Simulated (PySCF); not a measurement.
Molecule: SMILES C=C1CC(C)C1, C$_{6}$H$_{10}$.

Geometry:
| atom | x (Å) | y (Å) | z (Å) |
| --- | --- | --- | --- |
| C1 | 2.599 | 0.133 | 0.189 |
| C2 | 1.272 | 0.041 | 0.200 |
| C3 | 0.202 | 0.182 | -0.859 |
| C4 | -0.832 | 0.392 | 0.278 |
| C5 | -2.141 | -0.361 | 0.203 |
| C6 | 0.236 | -0.093 | 1.293 |
| H7 | 3.177 | 0.056 | 1.114 |
| H8 | 3.150 | 0.293 | -0.742 |
| H9 | 0.326 | 0.987 | -1.601 |
| H10 | 0.026 | -0.763 | -1.403 |
| H11 | -1.020 | 1.469 | 0.419 |
| H12 | -1.965 | -1.440 | 0.062 |
| H13 | -2.760 | -0.011 | -0.638 |
| H14 | -2.730 | -0.237 | 1.126 |
| H15 | 0.073 | -1.146 | 1.585 |
| H16 | 0.387 | 0.499 | 2.209 |

Geometry PBE0-D3(BJ)/def2-SVP throughout; GIAO in PySCF 2.14, gas phase, one conformer, non-relativistic; equivalent atoms averaged; basis pcSseg-1.

Q: How do the absolute shieldings σ depend on the functional? (a selection of nuclei; ppm; last column core-seconds on shared hosts with different chips, so compare them loosely)

A: 
```tsv
functional	kind	C2	C1	C3/C6	C4	C5	H7/H8	H9/H16	H11	H12/H13/H14	core-s
HF	Hartree–Fock	36.8	78.2	154.9	168.0	168.6	26.60	29.17	29.79	30.61	4.7
LDA	LDA	21.4	65.0	136.7	153.4	156.9	25.68	28.05	28.55	29.74	12
PBE	GGA	26.6	69.1	137.2	151.5	155.8	26.12	28.46	28.99	30.09	17
BLYP	GGA	20.1	65.3	131.9	145.1	150.3	26.40	28.65	29.19	30.23	16
BP86	GGA	26.0	68.9	136.8	151.1	155.4	26.20	28.53	29.07	30.15	17
OPBE	GGA	38.9	77.8	144.2	157.6	162.1	26.07	28.51	29.02	30.14	17
KT2	GGA	38.1	79.3	139.8	153.3	159.3	26.25	28.41	28.94	30.06	23
KT3	GGA	39.1	79.9	140.0	151.9	158.6	26.41	28.61	29.12	30.20	23
B97-D	GGA	29.9	72.9	136.8	149.4	155.1	26.45	28.73	29.26	30.27	23
B3LYP	global hybrid	23.2	67.7	137.0	150.5	155.2	26.39	28.76	29.30	30.27	14
PBE0	global hybrid	30.1	71.2	143.4	157.9	160.9	26.13	28.60	29.14	30.18	19
mPW1PW91	global hybrid	29.3	71.0	142.3	156.5	160.3	26.22	28.70	29.24	30.22	14
WP04	global hybrid	17.7	60.3	130.3	141.8	148.6	26.71	29.04	29.55	30.49	13
B97-2	global hybrid	32.4	73.3	143.0	156.6	160.1	26.30	28.71	29.26	30.27	12
BHandHLYP	global hybrid	27.7	70.2	144.1	157.9	160.6	26.39	28.84	29.40	30.35	12
CAM-B3LYP	range-separated hybrid	24.6	67.8	141.8	155.8	159.0	26.26	28.72	29.24	30.24	16
wB97X-D	range-separated hybrid	29.8	70.6	144.4	158.7	161.1	26.25	28.78	29.33	30.30	16
LC-wPBE	range-separated hybrid	31.7	70.9	150.1	164.9	166.4	26.10	28.81	29.31	30.28	22
```

Q: Which nucleus among those listed moves most, in ppm?

A: C4 (sp3 CH in a ring): from 141.8 ppm with WP04 to 168.0 ppm with HF. The smallest spread is 0.87 ppm, at H12/H13/H14. Proton shifts span only some 12 ppm, so a few tenths of a ppm matter as much there as several ppm in carbon.

Hardware used for the timed runs behind this: one thread of Arm Neoverse V1 or Arm Neoverse V2 (where recorded). Some machines were shared with other jobs.
